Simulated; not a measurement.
One elementary step

Start structure (CH6ClSi, doublet), relaxed at PBE0-D4/def2-TZVP:

| atom | x (Å) | y (Å) | z (Å) |
| --- | --- | --- | --- |
| Cl1 | 0.0358 | 0.0612 | 0.9139 |
| C2 | 0.1033 | 0.2089 | 2.6818 |
| Si3 | -0.1090 | -0.2230 | -2.8294 |
| H4 | -0.8128 | 0.6833 | 3.0258 |
| H5 | 0.1969 | -0.7863 | 3.1101 |
| H6 | 0.9654 | 0.8164 | 2.9467 |
| H7 | -0.8770 | -1.4480 | -3.1737 |
| H8 | -0.7890 | 0.9954 | -3.3415 |
| H9 | 1.2864 | -0.3079 | -3.3338 |

The step: CH₃Cl ([CH3][Cl]) + SiH₃ → SiH₃Cl ([SiH3][Cl]) + CH₃; bonds formed: Cl1–Si3; bonds broken: Cl1–C2. Basis: def2-TZVPP and def2-QZVPP; cores frozen in the correlated methods; orbitals are unrestricted. Extrapolation: Hartree–Fock as exp(−7.88 √X), correlation as X^−2.97. Energies below are by CCSD(T) at an estimated basis limit (MP2 extrapolated from triple and quadruple zeta, plus CCSD(T) − MP2 in triple zeta).

Problem. What are the electronic barrier and the energy of the step, from the start structure to the end structure? (Judge from chemistry; the value comes from the calculation.)

Solution. Computed: Barrier 36.0 kJ/mol; step energy -99.9 kJ/mol (downhill); reverse barrier, their difference, 135.9 kJ/mol. Barrier and step energy count from the start structure, the reverse barrier from the end structure.

The saddle point: One imaginary mode of 366i cm⁻¹.
| pair | start (Å) | saddle (Å) | end (Å) |
| --- | --- | --- | --- |
| Cl1–Si3 | 3.76 | 2.49 | 2.05 |
| Cl1–C2 | 1.78 | 1.96 | 3.59 |

Zero-point energy (harmonic, PBE0-D4): ZPE is 155.4 kJ/mol at the start and 154.2 kJ/mol at the saddle, so the barrier goes from 36.0 to 34.8 kJ/mol.

The T1 diagnostic stays at or below 0.017. ⟨S²⟩ of the unrestricted Hartree–Fock references: 0.75 to 0.82 (a pure state has 0.75). The unrestricted reference is spin-contaminated, which hurts MP2 most. The start structure is not quite a true minimum (one mode of 44i cm⁻¹). The end structure is not quite a true minimum (one mode of 25i cm⁻¹).

Radical steps of this kind take place in plasma deposition and etching.

Labels in which every atom is bracketed show which atoms are joined, not bond orders.

For scale, one of the runs: CCSD(T)/def2-TZVPP, 199 basis functions, launched by `dft run in.yaml --threads 4 --pin off --events-out ev --progress --plain --max-ram 9574MiB`. Time: 110 s of wall clock on 4 CPU threads of an Arm Neoverse V1; the host was shared. Peak host memory: 5.7 GiB.
